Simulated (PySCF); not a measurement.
Choosing a molecule for a target property.

Species are written as SMILES; each is one conformer at its optimised geometry, gas phase, non-relativistic unless stated; the electronic structure was computed with PySCF and density fitting.

The conformers computed, where there is a choice (atom-mapped SMILES and torsion angles):
- `[CH3:1][O:2][C:3](=[S:4])[O:5][CH3:6]`: C1–O2–C3–S4 0°, O2–C3–O5–C6 0°
- `[CH2:1]=[CH:2][CH2:3]/[CH:4]=[CH:5]/[F:6]`: C1–C2–C3–C4 117°, C2–C3–C4–C5 -116°

The conformers of `F[C@H]1C=CCC1` aren't listed.

(1) Wanted: lowest triplet excitation (Tamm–Dancoff) above 6 eV (TDA PBE0/def2-SVPD) and HOMO energy below -7 eV (PBE0/def2-SVPD), at GFN2-xTB geometries. Which candidate meets both?
A. `C[C@@H]1C=C[C@H]1F`
B. `F[C@H]1C=CCC1`
C. `O=S1(=O)CCC1`
D. `COC(=S)OC`

(2) Wanted: electronic spatial extent ⟨r²⟩ about the centre of nuclear charge between 560 bohr² and 800 bohr² (PBE0/def2-SVPD) and smallest rotational constant below 2 GHz (GFN2-xTB), at GFN2-xTB geometries. Which candidate meets both?
A. `[C@H]1(F)[C@H](C)C=C1`
B. `COC(=S)OC`
C. `C=CC/C=C/F`
D. `C1CCS1(=O)=O`

(3) Wanted: lowest singlet excitation between 5 eV and 7 eV (TDDFT PBE0/def2-SVPD) and static isotropic polarisability above 58 au (PBE0/def2-SVPD), at GFN2-xTB geometries. Which candidate meets both?
A. `C=CC/C=C/F`
B. `COC(=S)OC`
C. `C1CCS1(=O)=O`
D. `[C@H]1(F)[C@H](C)C=C1`

(4) Wanted: HOMO–LUMO gap above 8 eV (PBE0/def2-SVPD) and dipole moment above 1.8 D (PBE0/def2-SVPD), at GFN2-xTB geometries. Which candidate meets both?
A. `[C@H]1(F)[C@H](C)C=C1`
B. `C1CCS1(=O)=O`
C. `C=CC/C=C/F`
D. `COC(=S)OC`

## Answers

(1) C. Computed values:
```csv
species,lowest triplet excitation (Tamm–Dancoff),HOMO energy
COC(=S)OC,3.68 eV,-6.54 eV
C[C@@H]1C=C[C@H]1F,4.30 eV,-7.78 eV
F[C@H]1C=CCC1,4.40 eV,-7.56 eV
O=S1(=O)CCC1,7.11 eV,-8.49 eV
```

(2) B. Computed values:
```csv
species,electronic spatial extent ⟨r²⟩ about the centre of nuclear charge,smallest rotational constant
[C@H]1(F)[C@H](C)C=C1,549 bohr²,2.376 GHz
C1CCS1(=O)=O,572 bohr²,2.697 GHz
COC(=S)OC,749 bohr²,1.593 GHz
C=CC/C=C/F,815 bohr²,1.411 GHz
```

(3) A. Computed values:
```csv
species,lowest singlet excitation,static isotropic polarisability
COC(=S)OC,4.02 eV,69.2 au
C=CC/C=C/F,6.34 eV,62.3 au
[C@H]1(F)[C@H](C)C=C1,6.81 eV,57.0 au
C1CCS1(=O)=O,7.66 eV,59.4 au
```

(4) B. Computed values:
| species | HOMO–LUMO gap | dipole moment |
| --- | --- | --- |
| COC(=S)OC | 5.82 eV | 4.08 D |
| C=CC/C=C/F | 7.24 eV | 1.63 D |
| [C@H]1(F)[C@H](C)C=C1 | 7.54 eV | 2.00 D |
| C1CCS1(=O)=O | 8.75 eV | 5.13 D |

Cost: 5 timed runs behind this (TDDFT PBE0/def2-SVPD; inputs of 12 to 13 atoms) took 15 to 30 s of wall time each (median 21 s), on one thread of Arm Neoverse V1 or Arm Neoverse V2 (where recorded). Some hosts were shared, so the times are rough.
